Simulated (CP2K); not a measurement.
**BHO2 (oxoborinic acid) at wB97X/def2-TZVPP**

Aim: the energy change on altering one bond length of BHO2 (oxoborinic acid) at wB97X/def2-TZVPP, from 2 runs. 

The calculation is run with CP2K 2026.2.

### 1 The structure to begin with

BHO2: 4 atoms, total charge 0, spin state singlet. SMILES: `O=BO`. Geometry: relaxed at PBE0-D4/def2-TZVP.

Bond lengths: O1–B2 1.210 Å, B2–O3 1.322 Å, O3–H4 0.960 Å. Angles: O1–B2–O3 177.5°, B2–O3–H4 117.0°.

### 2 A single-point energy at wB97X/def2-TZVPP

File mol.inp:

```
&GLOBAL
   PROJECT_NAME mol
   RUN_TYPE ENERGY
   PRINT_LEVEL MEDIUM
&END GLOBAL

&FORCE_EVAL
   METHOD Quickstep
   &DFT
      BASIS_SET_FILE_NAME ./def2_tzvpp.basis
      POTENTIAL_FILE_NAME POTENTIAL
      # Quickstep
      &QS
         METHOD GAPW
         EPS_DEFAULT 1.0E-10
      &END QS
      &MGRID
         CUTOFF 280
         REL_CUTOFF 50
         NGRIDS 4
      &END MGRID
      &POISSON
         PERIODIC NONE
         POISSON_SOLVER MULTIPOLE
      &END POISSON
      # SCF settings
      &SCF
         SCF_GUESS ATOMIC
         EPS_SCF 1.0E-07
         MAX_SCF 100
         ADDED_MOS 3
         &DIAGONALIZATION
            ALGORITHM STANDARD
         &END DIAGONALIZATION
         &MIXING
            METHOD DIRECT_P_MIXING
            ALPHA 0.4
         &END MIXING
      &END SCF
      &XC
         &XC_FUNCTIONAL
            &HYB_GGA_XC_WB97X
            &END HYB_GGA_XC_WB97X
         &END XC_FUNCTIONAL
         &HF
            FRACTION 1.0
            &SCREENING
               EPS_SCHWARZ 1.0E-10
            &END SCREENING
            &INTERACTION_POTENTIAL
               POTENTIAL_TYPE MIX_CL
               SCALE_COULOMB 0.157706
               SCALE_LONGRANGE 0.842294
               OMEGA 0.3
            &END INTERACTION_POTENTIAL
            &MEMORY
               MAX_MEMORY 1050
            &END MEMORY
         &END HF
      &END XC
      &PRINT
         &MOMENTS
            PERIODIC F
            REFERENCE COM
            MAX_MOMENT 1
         &END MOMENTS
         &MO ON
            ENERGIES T
            OCCUPATION_NUMBERS T
            NDIGITS 6
            &EACH
               QS_SCF 0
            &END EACH
            ADD_LAST NUMERIC
         &END MO
         &LOWDIN ON
         &END LOWDIN
         &HIRSHFELD OFF
         &END HIRSHFELD
         &MO_MOLDEN ON
            NDIGITS 8
         &END MO_MOLDEN
      &END PRINT
   &END DFT
   &SUBSYS
      # box in angstrom
      &CELL
         ABC 9.7 7.9 8.2
         PERIODIC NONE
      &END CELL
      &COORD
         O     -1.555100     0.523500     0.428500
         B     -0.423900     0.132000     0.248600
         O      0.816700    -0.302000     0.108600
         H      1.162300    -0.353500    -0.785700
      &END COORD
      &TOPOLOGY
         &CENTER_COORDINATES
         &END CENTER_COORDINATES
      &END TOPOLOGY
      &KIND O
         BASIS_SET def2-TZVPP
         POTENTIAL ALL
         LEBEDEV_GRID 194
         RADIAL_GRID 100
      &END KIND
      &KIND B
         BASIS_SET def2-TZVPP
         POTENTIAL ALL
         LEBEDEV_GRID 194
         RADIAL_GRID 100
      &END KIND
      &KIND H
         BASIS_SET def2-TZVPP
         POTENTIAL ALL
         LEBEDEV_GRID 194
         RADIAL_GRID 100
      &END KIND
   &END SUBSYS
&END FORCE_EVAL
```

Run with:

```bash
$ OMP_NUM_THREADS=1 cp2k.psmp mol.inp > mol.out
```

The log of the run:

```text
CP2K| version string:                                       CP2K version 2026.2
[...]
 GLOBAL| Method name                                                        CP2K
[...]
 GLOBAL| Run type                                                         ENERGY
[...]
 DFT| Spin restricted Kohn-Sham (RKS) calculation                            RKS
 DFT| Multiplicity                                                             1
[...]
 DFT| Charge                                                                   0
[...]
 FUNCTIONAL| HYB_GGA_XC_WB97X:
[...]
 QS| Method:                                                                GAPW
[...]
 QS| Density cutoff [a.u.]:                                                140.0
[...]
 QS| Relative density cutoff [a.u.]:                                        25.0
[...]
                             - Atoms:                                          4
[...]
                             - Spherical basis functions:                    107
[...]
 Number of electrons:                                                         22
[...]
     1 P_Mix/Diag. 0.40E+00    6.1     0.51210730      -176.2948837141 -1.76E+02
[...]
    16 DIIS/Diag.  0.30E-06    1.1     0.00000008      -176.0143336819 -5.68E-13
  *** SCF run converged in    16 steps ***
[...]
  Overlap energy of the core charge distribution:               0.00009115686520
  Self energy of the core charge distribution:               -163.48305222341338
  Core Hamiltonian energy:                                    -18.67914510068035
  Hartree energy:                                              44.24797558430918
  Exchange-correlation energy:                                 -4.69351433829131
  Hartree-Fock Exchange energy:                                -6.22219474127371
[...]
                     Mulliken Population Analysis
 #  Atom  Element  Kind  Atomic population                           Net charge
       1     O        1          8.277253                             -0.277253
       2     B        2          4.671103                              0.328897
       3     O        1          8.278455                             -0.278455
       4     H        3          0.773189                              0.226811
 # Total charge                             22.000000                 -0.000000
[...]
  Dipole moment [Debye]
    X=  0.3210060E+01 Y= -0.9961283E+00 Z= -0.2038167E+01  Total=      3.9307608
 ENERGY| Total FORCE_EVAL ( QS ) energy [hartree]           -176.014333681906521
[...]
```

Run time: 23 s. Hardware: 1 thread of Arm Neoverse V1, shared host; peak memory 0.5 GiB.

### 3 The distorted shape

File molecule.xyz:

```xyz
4

O     -1.831563     0.564697     1.143896
B     -0.700363     0.173197     0.963996
O      0.540237    -0.260803     0.823996
H      1.162300    -0.353500    -0.785700
```

File molecule.inp:

```
&FORCE_EVAL
    METHOD QS
    &DFT
        BASIS_SET_FILE_NAME ./def2_tzvpp.basis
        POTENTIAL_FILE_NAME POTENTIAL
        CHARGE 0
        MULTIPLICITY 1
        ! Quickstep
        &QS
            METHOD GAPW
            EPS_DEFAULT 1.0E-10
        &END QS
        &MGRID
            CUTOFF 280
            REL_CUTOFF 50
            NGRIDS 4
        &END MGRID
        &POISSON
            PERIODIC NONE
            POISSON_SOLVER MULTIPOLE
        &END POISSON
        &SCF
            SCF_GUESS ATOMIC
            EPS_SCF 1.0E-07
            MAX_SCF 80
            ADDED_MOS 3
            &DIAGONALIZATION
                ALGORITHM STANDARD
            &END DIAGONALIZATION
            &MIXING
                METHOD DIRECT_P_MIXING
                ALPHA 0.4
            &END MIXING
        &END SCF
        &XC
            &XC_FUNCTIONAL
                &HYB_GGA_XC_WB97X
                &END HYB_GGA_XC_WB97X
            &END XC_FUNCTIONAL
            ! exact exchange
            &HF
                FRACTION 1.0
                &SCREENING
                    EPS_SCHWARZ 1.0E-10
                    SCREEN_ON_INITIAL_P F
                &END SCREENING
                &INTERACTION_POTENTIAL
                    POTENTIAL_TYPE MIX_CL
                    SCALE_COULOMB 0.157706
                    SCALE_LONGRANGE 0.842294
                    OMEGA 0.3
                &END INTERACTION_POTENTIAL
                &MEMORY
                    MAX_MEMORY 1050
                &END MEMORY
            &END HF
        &END XC
        &PRINT
            &MOMENTS
                PERIODIC F
                REFERENCE COM
                MAX_MOMENT 1
            &END MOMENTS
            &MO ON
                ENERGIES T
                OCCUPATION_NUMBERS T
                NDIGITS 6
                &EACH
                    QS_SCF 0
                &END EACH
                ADD_LAST NUMERIC
            &END MO
            &LOWDIN ON
            &END LOWDIN
            &HIRSHFELD OFF
            &END HIRSHFELD
        &END PRINT
    &END DFT
    &SUBSYS
        &CELL
            ABC [angstrom] 10 7.9 8.9
            PERIODIC NONE
        &END CELL
        &TOPOLOGY
            COORD_FILE_NAME molecule.xyz
            COORD_FILE_FORMAT XYZ
            &CENTER_COORDINATES
            &END CENTER_COORDINATES
        &END TOPOLOGY
        &KIND O
            BASIS_SET def2-TZVPP
            POTENTIAL ALL
            LEBEDEV_GRID 194
            RADIAL_GRID 100
        &END KIND
        &KIND B
            BASIS_SET def2-TZVPP
            POTENTIAL ALL
            LEBEDEV_GRID 194
            RADIAL_GRID 100
        &END KIND
        &KIND H
            BASIS_SET def2-TZVPP
            POTENTIAL ALL
            LEBEDEV_GRID 194
            RADIAL_GRID 100
        &END KIND
    &END SUBSYS
&END FORCE_EVAL

&GLOBAL
    PROJECT molecule
    RUN_TYPE ENERGY
    PRINT_LEVEL MEDIUM
&END GLOBAL
```

Run with:

```bash
$ OMP_NUM_THREADS=1 cp2k.psmp -i molecule.inp > molecule.out 2>&1
```

The log of the run:

```text
CP2K| version string:                                       CP2K version 2026.2
[...]
 GLOBAL| Method name                                                        CP2K
[...]
 GLOBAL| Run type                                                         ENERGY
[...]
 DFT| Spin restricted Kohn-Sham (RKS) calculation                            RKS
 DFT| Multiplicity                                                             1
[...]
 DFT| Charge                                                                   0
[...]
 FUNCTIONAL| HYB_GGA_XC_WB97X:
[...]
 QS| Method:                                                                GAPW
[...]
 QS| Density cutoff [a.u.]:                                                140.0
[...]
 QS| Relative density cutoff [a.u.]:                                        25.0
[...]
                             - Atoms:                                          4
[...]
                             - Spherical basis functions:                    107
[...]
 Number of electrons:                                                         22
[...]
     1 P_Mix/Diag. 0.40E+00    6.0     0.51487168      -175.9476910370 -1.76E+02
[...]
    19 DIIS/Diag.  0.31E-06    1.1     0.00000009      -175.8620408852 -5.12E-13
  *** SCF run converged in    19 steps ***
[...]
  Overlap energy of the core charge distribution:               0.00009110411414
  Self energy of the core charge distribution:               -163.48305222341338
  Core Hamiltonian energy:                                    -19.13737644438950
  Hartree energy:                                              44.81546889235840
  Exchange-correlation energy:                                 -4.58288077599840
  Hartree-Fock Exchange energy:                                -6.16418557506122
[...]
                     Mulliken Population Analysis
 #  Atom  Element  Kind  Atomic population                           Net charge
       1     O        1          8.284602                             -0.284602
       2     B        2          4.654284                              0.345716
       3     O        1          8.421039                             -0.421039
       4     H        3          0.640076                              0.359924
 # Total charge                             22.000000                 -0.000000
[...]
  Dipole moment [Debye]
    X=  0.3707282E+01 Y= -0.1080583E+01 Z= -0.3199349E+01  Total=      5.0147213
 ENERGY| Total FORCE_EVAL ( QS ) energy [hartree]           -175.862040885199320
[...]
```

It took 26 s on 1 thread of Arm Neoverse V1, shared host; peak memory 0.52 GiB.

### 4 Summary of results

At wB97X/def2-TZVPP:

| quantity | value |
| --- | --- |
| first shape: total energy | -176.01433 Eh |
| first shape: dipole moment | 3.93 D |
| first shape: HOMO energy | -11.87 eV |
| first shape: LUMO energy | 1.62 eV |
| first shape: HOMO–LUMO gap | 13.49 eV |
| distorted shape: total energy | -175.86204 Eh |
| distorted shape: dipole moment | 5.01 D |
| distorted shape: HOMO energy | -11.49 eV |
| distorted shape: LUMO energy | -3.25 eV |
| distorted shape: HOMO–LUMO gap | 8.24 eV |
| energy change with the O3–H4 bond stretched from 0.960 to 1.728 Å | 4.144 eV |

In words: With the O3–H4 bond stretched from 0.960 to 1.728 Å the energy rises by 4.14 eV (96 kcal/mol). The first shape isn't relaxed at this level, so the change isn't measured from a minimum.
